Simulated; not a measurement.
**HgI₂ (Cmc2₁, No. 36)**

Level of theory: PBE0-D3(BJ) (plane waves, PAW).

Cell: relaxed with PBE-D3(BJ): a = 4.5534 Å, b = 7.5046 Å, c = 13.5780 Å, α = β = γ = 90.00°.

| Quantity | Value |
|---|---|
| lattice energy | 102 kJ/mol |

Spin–orbit coupling is not included; it can shift volumes and moduli of such heavy elements.

The computed numbers hold no vibrational or temperature effects.

Cost on a shared machine: around 13 core-minutes (rough).
